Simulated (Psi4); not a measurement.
# [HO2]− (hydroperoxide(1-)) at MP2/def2-TZVPPD

Aim: the energy change on altering one bond length of [HO2]− (hydroperoxide(1-)) at MP2/def2-TZVPPD, from 2 runs. 

Program for the calculation: Psi4 1.11.

## Step 1: The molecule

[HO2]−: 3 atoms, total charge -1, spin state singlet. As SMILES, `[O-]O`. The shape is that of a PBE0-D4/def2-TZVPD optimisation.

Bond lengths: O1–O2 1.479 Å, O2–H3 0.961 Å. Angles: O1–O2–H3 100.1°.

## Step 2: The energy at MP2/def2-TZVPPD

Input file ho2.xyz:

```xyz
3
HO2
O     -0.357760     1.025590    -0.080830
O     -0.242260    -0.445880    -0.180750
H      0.600030    -0.579720     0.261570
```

Input file run.py:

```python
import numpy as np
from ase.calculators.psi4 import Psi4
from ase.io import read

a = read('ho2.xyz')
calc = Psi4(atoms=a, method='mp2', basis='def2-TZVPPD', memory='1600MB', num_threads=1, charge=-1, multiplicity=1, label='calc')
calc.psi4.set_options({'puream': True, 'e_convergence': 1e-09, 'd_convergence': 1e-08, 'scf_type': 'pk', 'num_frozen_docc': 2, 'mp2_type': 'conv'})
a.calc = calc

print(f'energy: {a.get_potential_energy():.6f} eV')
```

Run with:

```console
$ python run.py
```

calc.dat, cut to the lines that bear on the results:

```text
[...]
  Running in c1 symmetry.
[...]
  Nuclear repulsion =   29.527067200135448
[...]
  Multiplicity = 1
[...]
  Nalpha       = 9
  Nbeta        = 9
[...]
    Number of basis functions: 97
[...]
   @RHF iter   1:  -150.11165218557701   -9.91834e-01   4.98754e-03 ADIIS/DIIS
[...]
   @RHF iter  13:  -150.22495463264025   -8.89600e-12   5.88973e-09 DIIS
[...]
    Orbital Energies [Eh]
    ---------------------
    Doubly Occupied:
       1A    -20.317863     2A    -20.250108     3A     -1.110847
       4A     -0.820197     5A     -0.393362     6A     -0.290472
       7A     -0.258978     8A     -0.136492     9A     -0.109500
[...]
  @RHF Final Energy:  -150.22495463264025
   => Energetics <=
    Nuclear Repulsion Energy =             29.5270672001354484
    One-Electron Energy =                -272.1284038934147702
    Two-Electron Energy =                  92.3763820606390880
    Total Energy =                       -150.2249546326402481
[...]
 Multipole Moments:
 ------------------------------------------------------------------------------------
     Multipole            Electronic (a.u.)      Nuclear  (a.u.)        Total (a.u.)
 ------------------------------------------------------------------------------------
 L = 1.  Multiply by 2.5417464519 to convert [e a0] to [Debye]
 Dipole X            :         -0.2401965            0.8177255            0.5775290
 Dipole Y            :          0.0812782           -0.7900467           -0.7087685
 Dipole Z            :         -0.1213728            0.3564761            0.2351033
 Magnitude           :                                                    0.9440160
[...]
	SCS-MP2 Total Energy (a.u.)        :  -150.72215576898967
	SOS-MP2 Total Energy (a.u.)        :  -150.67896369687693
	SCSN-MP2 Total Energy (a.u.)       :  -150.45300877339540
[...]
	SOS-PI-MP2 Total Energy (a.u.)     :  -150.75463187424972
[...]
	MP2 Total Energy (a.u.)            :  -150.73287173584231
[...]
```

Standard output:

```text
energy: -4101.650359 eV
```

It took 11 s on 1 thread of AMD EPYC 7R43 (Zen 3), shared host; peak memory 0.56 GiB.

## Step 3: The distorted shape at the same level

Input file job.inp:

```
memory 1600 mb

molecule mol {
  -1 1
  O     -0.392411     1.467044    -0.050853
  O     -0.242260    -0.445880    -0.180750
  H      0.600030    -0.579720     0.261570
  symmetry c1
}

set globals {
  reference rhf
  puream true
  e_convergence 1e-09
  d_convergence 1e-08
  scf_type pk
  num_frozen_docc 2
  mp2_type conv
}

e, wfn = energy("mp2/def2-TZVPPD", return_wfn=True)
print_variables()
```

Run with:

```console
$ psi4 -n 1 job.inp job.out
```

job.out, cut to the lines that bear on the results:

```text
[...]
  Running in c1 symmetry.
[...]
  Nuclear repulsion =   23.860121011768907
[...]
  Multiplicity = 1
[...]
  Nalpha       = 9
  Nbeta        = 9
[...]
    Number of basis functions: 97
[...]
   @RHF iter   1:  -150.07510052346194   -1.35983e+00   4.53030e-03 DIIS/ADIIS
[...]
   @RHF iter  15:  -150.18220143899333   -3.12639e-12   3.69058e-09 DIIS
[...]
    Orbital Energies [Eh]
    ---------------------
    Doubly Occupied:
       1A    -20.350025     2A    -20.286707     3A     -1.012475
       4A     -0.905478     5A     -0.344345     6A     -0.253515
       7A     -0.230088     8A     -0.186045     9A     -0.180917
[...]
  @RHF Final Energy:  -150.18220143899333
   => Energetics <=
    Nuclear Repulsion Energy =             23.8601210117689071
    One-Electron Energy =                -260.5854570740441432
    Two-Electron Energy =                  86.5431346232819152
    Total Energy =                       -150.1822014389933315
[...]
 Multipole Moments:
 ------------------------------------------------------------------------------------
     Multipole            Electronic (a.u.)      Nuclear  (a.u.)        Total (a.u.)
 ------------------------------------------------------------------------------------
 L = 1.  Multiply by 2.5417464519 to convert [e a0] to [Debye]
 Dipole X            :         -0.3542826            0.8960816            0.5417990
 Dipole Y            :          1.0859734           -0.9952478            0.0907256
 Dipole Z            :          0.0000000            0.0000000            0.0000000
 Magnitude           :                                                    0.5493426
[...]
	SCS-MP2 Total Energy (a.u.)        :  -150.67908833778566
	SOS-MP2 Total Energy (a.u.)        :  -150.63776621350618
	SCSN-MP2 Total Energy (a.u.)       :  -150.40038225518907
[...]
	SOS-PI-MP2 Total Energy (a.u.)     :  -150.71369367592501
[...]
	MP2 Total Energy (a.u.)            :  -150.68580512392586
[...]
```

Run time: 8.7 s. Hardware: 1 thread of AMD EPYC 7R43 (Zen 3), shared host; peak memory 0.54 GiB.

## Step 4: Results

Level: MP2/def2-TZVPPD, 2 core orbitals frozen.

```
                                                              quantity          value
                                             first shape: total energy  -150.73287 Eh
                      first shape: HOMO energy (Hartree–Fock orbitals)       -2.98 eV
                      first shape: LUMO energy (Hartree–Fock orbitals)        6.27 eV
    first shape: HOMO–LUMO gap (to an unbound level, set by the basis)        9.25 eV
              first shape: correlation energy (2 core orbitals frozen)     -507.9 mEh
                                         distorted shape: total energy  -150.68581 Eh
                  distorted shape: HOMO energy (Hartree–Fock orbitals)       -4.92 eV
                  distorted shape: LUMO energy (Hartree–Fock orbitals)        6.19 eV
distorted shape: HOMO–LUMO gap (to an unbound level, set by the basis)       11.12 eV
          distorted shape: correlation energy (2 core orbitals frozen)     -503.6 mEh
     energy change with the O1–O2 bond stretched from 1.479 to 1.923 Å       1.281 eV
```

**Reading.** With the O1–O2 bond stretched from 1.479 to 1.923 Å the energy rises by 1.28 eV (124 kJ/mol). The first shape isn't relaxed at this level, so the change isn't measured from a minimum.
